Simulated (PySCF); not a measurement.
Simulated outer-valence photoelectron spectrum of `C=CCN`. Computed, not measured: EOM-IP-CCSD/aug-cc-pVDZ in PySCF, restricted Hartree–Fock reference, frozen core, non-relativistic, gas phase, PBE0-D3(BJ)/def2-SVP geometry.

Each root has a Gaussian of 0.5 eV full width with its one-hole share as area; cross sections and vibrations are left out, and the highest printed point is 100.

ionisation energy (eV), intensity and a bar:
```
      8.8          1 
      9.0          8 ##
      9.2         38 ###########
      9.4         73 ######################
      9.6         65 ####################
      9.8         58 #################
     10.0         76 #######################
     10.2         56 #################
     10.4         17 #####
     10.6          2 #
     10.8          0 
     11.0          0 
     11.2          0 
     11.4          0 
     11.6          1 
     11.8         12 ####
     12.0         47 ##############
     12.2         74 ######################
     12.4         48 ##############
     12.6         13 ####
     12.8          8 ##
     13.0         34 ##########
     13.2         71 #####################
     13.4         60 ##################
     13.6         21 ######
     13.8          4 #
     14.0         13 ####
     14.2         49 ###############
     14.4         90 ###########################
     14.6        100 ##############################
     14.8         85 #########################
     15.0         42 #############
     15.2          9 ###
     15.4          1 
     15.6          6 ##
     15.8         30 #########
     16.0         68 ####################
     16.2         63 ###################
     16.4         29 #########
     16.6         31 #########
     16.8         66 ####################
     17.0         65 ###################
     17.2         26 ########
     17.4          4 #
     17.6          0
```

Where are the maxima, and how many lines lie under the curve?

7 maxima, at 9.5, 10.0, 12.2, 13.3, 14.6, 16.1 and 16.9 eV, from 8 lines. At this width some lines have no maximum of their own.

List the lines with their holes.

```
E (eV)  leading hole (HF orbital)  area  Koopmans (eV)
  9.44                     HOMO-1  0.95          10.82
 10.04                       HOMO  0.96           9.88
 12.20                     HOMO-2  0.96          13.25
 13.26                     HOMO-3  0.95          14.38
 14.40                     HOMO-4  0.95          15.62
 14.77                     HOMO-5  0.94          16.08
 16.08                     HOMO-6  0.94          17.49
 16.90                     HOMO-7  0.94          18.25
```

The widest gap, 2.16 eV, lies between 10.04 and 12.20 eV. Only orbitals with −ε under 21 eV, eight at most, were ionised, so the high end of the curve may lack lines.

Shape of the structure used: `[CH2:1]=[CH:2][CH2:3][NH2:4]`: C1–C2–C3–N4 -129°, H–N4–C3–C2 -175°, H–N4–C3–C2 67°.

One conformer stands for the species.

The PySCF run behind this (11 atoms in its input) took 4.2 min (wall time) on one thread of Arm Neoverse V1, with a peak memory of 2.9 GiB. The host was shared with other jobs.
